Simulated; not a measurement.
Molecular dynamics of H5N

Input:

```yaml
crystal:
  periodic: [false, false, false]
  atoms:
    - { symbol: "N", position_ang: [-0.01874, 0.092484, -0.868603] }
    - { symbol: H, position_ang: [-0.351967, 1.008596, -1.115984] }
    - { symbol: H, position_ang: [0.890036, -0.015948, -1.285223] }
    - { symbol: H, position_ang: [-0.628921, -0.57478, -1.308686] }
    - { symbol: H, position_ang: [0.045805, -0.218216, 1.916697] }
    - { symbol: H, position_ang: [0.063886, -0.292035, 2.661699] }
magnetization:
  spin_polarized: true
basis:
  gaussian: { orbitals: def2-SVP }
hamiltonian:
  xc: hf
md:
  timestep: 3.0
  n_steps: 40
  ensemble: nvt_nose_hoover
  temperature: 2000.0
  initial_velocities: maxwell_boltzmann
  seed: 255116
```

Run as:

```bash
$ dft run input.yaml --threads 1 --pin off --max-ram 2048MiB --backend cpu --events-out ev --progress --plain --runs-dir out
```

It starts from a relaxed structure.

Output, in part (step lines, the closing report, with atoms numbered from 0):

```
md step     0: t =     0.00 fs  T =  2000.0 K  F+E_penalty+E_count = -1558.66330515 eV  E_kin = 1.034080 eV  conserved = -1557.62922516 eV  (28 SCF iters)
md step     1: t =     3.00 fs  T =  2034.8 K  F+E_penalty+E_count = -1557.98128474 eV  E_kin = 1.052072 eV  conserved = -1556.92920871 eV  (26 SCF iters)
md step     2: t =     6.00 fs  T =  1166.4 K  F+E_penalty+E_count = -1554.76127877 eV  E_kin = 0.603052 eV  conserved = -1554.15825772 eV  (36 SCF iters)
md step     3: t =     9.00 fs  T =  5114.4 K  F+E_penalty+E_count = -1557.25050213 eV  E_kin = 2.644350 eV  conserved = -1554.60636788 eV  (26 SCF iters)
md step     4: t =    12.00 fs  T = 9791163.8 K  F+E_penalty+E_count = -1455.40920697 eV  E_kin = 5062.423269 eV  conserved = 30363.90018737 eV  (30 SCF iters)
md step     5: t =    15.00 fs  T = 5821786.6 K  F+E_penalty+E_count = -1550.48553795 eV  E_kin = 3010.096518 eV  conserved = 73214.01244372 eV  (60 SCF iters)
md step     6: t =    18.00 fs  T = 299353.9 K  F+E_penalty+E_count = -1549.34226873 eV  E_kin = 154.777928 eV  conserved = 73216.14992366 eV  (43 SCF iters)
md step     7: t =    21.00 fs  T = 46892.1 K  F+E_penalty+E_count = -1549.69896432 eV  E_kin = 24.245098 eV  conserved = 73216.18538130 eV  (40 SCF iters)
md step     8: t =    24.00 fs  T = 12188.1 K  F+E_penalty+E_count = -1551.39876040 eV  E_kin = 6.301713 eV  conserved = 73215.45362000 eV  (33 SCF iters)
md step     9: t =    27.00 fs  T = 10414.3 K  F+E_penalty+E_count = -1548.42456961 eV  E_kin = 5.384587 eV  conserved = 73224.61382640 eV  (31 SCF iters)
md step    10: t =    30.00 fs  T = 27017.3 K  F+E_penalty+E_count = -1548.65359245 eV  E_kin = 13.969043 eV  conserved = 73244.58262647 eV  (40 SCF iters)
md step    11: t =    33.00 fs  T = 10312.2 K  F+E_penalty+E_count = -1548.64499276 eV  E_kin = 5.331832 eV  conserved = 73244.58277261 eV  (26 SCF iters)
md step    12: t =    36.00 fs  T =  4254.9 K  F+E_penalty+E_count = -1548.63532923 eV  E_kin = 2.199944 eV  conserved = 73244.59200930 eV  (26 SCF iters)
md step    13: t =    39.00 fs  T =  1872.2 K  F+E_penalty+E_count = -1548.62197329 eV  E_kin = 0.967997 eV  conserved = 73244.60460963 eV  (26 SCF iters)
md step    14: t =    42.00 fs  T =   870.0 K  F+E_penalty+E_count = -1548.62649952 eV  E_kin = 0.449812 eV  conserved = 73244.60015621 eV  (25 SCF iters)
md step    15: t =    45.00 fs  T =   422.9 K  F+E_penalty+E_count = -1548.62186626 eV  E_kin = 0.218676 eV  conserved = 73244.60476148 eV  (25 SCF iters)
md step    16: t =    48.00 fs  T =   214.0 K  F+E_penalty+E_count = -1548.63245100 eV  E_kin = 0.110669 eV  conserved = 73244.59439944 eV  (26 SCF iters)
md step    17: t =    51.00 fs  T =   111.9 K  F+E_penalty+E_count = -1548.63461617 eV  E_kin = 0.057831 eV  conserved = 73244.59223957 eV  (483 SCF iters)
md step    18: t =    54.00 fs  T =    60.4 K  F+E_penalty+E_count = -1548.64070040 eV  E_kin = 0.031220 eV  conserved = 73244.58629898 eV  (53 SCF iters)
md step    19: t =    57.00 fs  T =    33.3 K  F+E_penalty+E_count = -1548.64304599 eV  E_kin = 0.017231 eV  conserved = 73244.58394623 eV  (103 SCF iters)
md step    20: t =    60.00 fs  T =    18.9 K  F+E_penalty+E_count = -1548.64530935 eV  E_kin = 0.009771 eV  conserved = 73244.58173078 eV  (55 SCF iters)
md step    21: t =    63.00 fs  T =    10.9 K  F+E_penalty+E_count = -1548.64635304 eV  E_kin = 0.005635 eV  conserved = 73244.58068602 eV  (109 SCF iters)
md step    22: t =    66.00 fs  T =     6.4 K  F+E_penalty+E_count = -1548.64694408 eV  E_kin = 0.003320 eV  conserved = 73244.58010557 eV  (55 SCF iters)
md step    23: t =    69.00 fs  T =     3.8 K  F+E_penalty+E_count = -1548.64715996 eV  E_kin = 0.001986 eV  conserved = 73244.57989005 eV  (106 SCF iters)
md step    24: t =    72.00 fs  T =     2.3 K  F+E_penalty+E_count = -1548.64717673 eV  E_kin = 0.001206 eV  conserved = 73244.57987347 eV  (43 SCF iters)
md step    25: t =    75.00 fs  T =     1.4 K  F+E_penalty+E_count = -1548.64709634 eV  E_kin = 0.000743 eV  conserved = 73244.57995340 eV  (109 SCF iters)
md step    26: t =    78.00 fs  T =     0.9 K  F+E_penalty+E_count = -1548.64698111 eV  E_kin = 0.000463 eV  conserved = 73244.58006713 eV  (106 SCF iters)
md step    27: t =    81.00 fs  T =     0.6 K  F+E_penalty+E_count = -1548.64688562 eV  E_kin = 0.000292 eV  conserved = 73244.58016184 eV  (54 SCF iters)
md step    28: t =    84.00 fs  T =     0.4 K  F+E_penalty+E_count = -1548.64680009 eV  E_kin = 0.000186 eV  conserved = 73244.58024651 eV  (54 SCF iters)
md step    29: t =    87.00 fs  T =     0.2 K  F+E_penalty+E_count = -1548.64677863 eV  E_kin = 0.000120 eV  conserved = 73244.58026761 eV  (54 SCF iters)
md step    30: t =    90.00 fs  T =     0.2 K  F+E_penalty+E_count = -1548.64676142 eV  E_kin = 0.000079 eV  conserved = 73244.58028477 eV  (103 SCF iters)
md step    31: t =    93.00 fs  T =     0.1 K  F+E_penalty+E_count = -1548.64680475 eV  E_kin = 0.000052 eV  conserved = 73244.58024170 eV  (53 SCF iters)
md step    32: t =    96.00 fs  T =     0.1 K  F+E_penalty+E_count = -1548.64683958 eV  E_kin = 0.000035 eV  conserved = 73244.58020727 eV  (52 SCF iters)
md step    33: t =    99.00 fs  T =     0.0 K  F+E_penalty+E_count = -1548.64690911 eV  E_kin = 0.000024 eV  conserved = 73244.58013836 eV  (53 SCF iters)
md step    34: t =   102.00 fs  T =     0.0 K  F+E_penalty+E_count = -1548.64696369 eV  E_kin = 0.000017 eV  conserved = 73244.58008427 eV  (53 SCF iters)
md step    35: t =   105.00 fs  T =     0.0 K  F+E_penalty+E_count = -1548.64702742 eV  E_kin = 0.000012 eV  conserved = 73244.58002116 eV  (53 SCF iters)
md step    36: t =   108.00 fs  T =     0.0 K  F+E_penalty+E_count = -1548.64707567 eV  E_kin = 0.000009 eV  conserved = 73244.57997331 eV  (53 SCF iters)
md step    37: t =   111.00 fs  T =     0.0 K  F+E_penalty+E_count = -1548.64711849 eV  E_kin = 0.000006 eV  conserved = 73244.57993092 eV  (55 SCF iters)
md step    38: t =   114.00 fs  T =     0.0 K  F+E_penalty+E_count = -1548.64714839 eV  E_kin = 0.000005 eV  conserved = 73244.57990126 eV  (55 SCF iters)
md step    39: t =   117.00 fs  T =     0.0 K  F+E_penalty+E_count = -1548.64716915 eV  E_kin = 0.000003 eV  conserved = 73244.57988070 eV  (55 SCF iters)
md step    40: t =   120.00 fs  T =     0.0 K  F+E_penalty+E_count = -1548.64718088 eV  E_kin = 0.000003 eV  conserved = 73244.57986906 eV  (778 SCF iters)
Total energy: -1548.64718088 eV, -56.9117341866 hartree
Atom 0 at    -0.348516    -0.194744    -0.586020 Å, force    -0.002126    -0.007842    -0.020107 eV/Å
Atom 1 at    -1.312512     4.806093    -3.174628 Å, force     0.000003    -0.000019     0.000007 eV/Å
Atom 2 at     6.060502     0.042858    -1.701443 Å, force    -0.000001    -0.000000     0.000000 eV/Å
Atom 3 at    -0.449439    -0.566902    -1.539065 Å, force     0.002124     0.007860     0.020100 eV/Å
Atom 4 at   -17.170750    -1.034933    72.520126 Å, force     0.000000     0.000000    -0.000000 eV/Å
Atom 5 at    17.473551     0.651769   -69.163213 Å, force    -0.000000    -0.000000     0.000000 eV/Å
Dipole moment:    -0.035399    -0.130496    -0.334291 e Å
```

All steps were run. The conserved energy changed by up to 1.2e+07 meV per atom, so the integration failed: the time step of 3 fs is too long for the fastest motions that this run met, and the later frames carry no physical meaning.

Parted: N1–H2 1.01 → 5.71 Å, N1–H3 1.01 → 6.51 Å, H5–H6 0.75 → 145.87 Å. It ends as H + H + H + H + HN. Pairs count as bonded within 1.25 times the sum of covalent radii (0.12 Å more for H–H).

Last frame:

```xyz
6
Properties=species:S:1:pos:R:3
N -0.348 -0.195 -0.586
H -1.312 4.806 -3.175
H 6.061 0.043 -1.701
H -0.449 -0.567 -1.539
H -17.171 -1.035 72.520
H 17.474 0.652 -69.163
```

Time of the run: 21 s on 1 thread of Intel(R) Xeon(R) Platinum 8259CL CPU @ 2.50GHz (Skylake/Cascade Lake), on a shared host, peak memory 0.088 GiB.
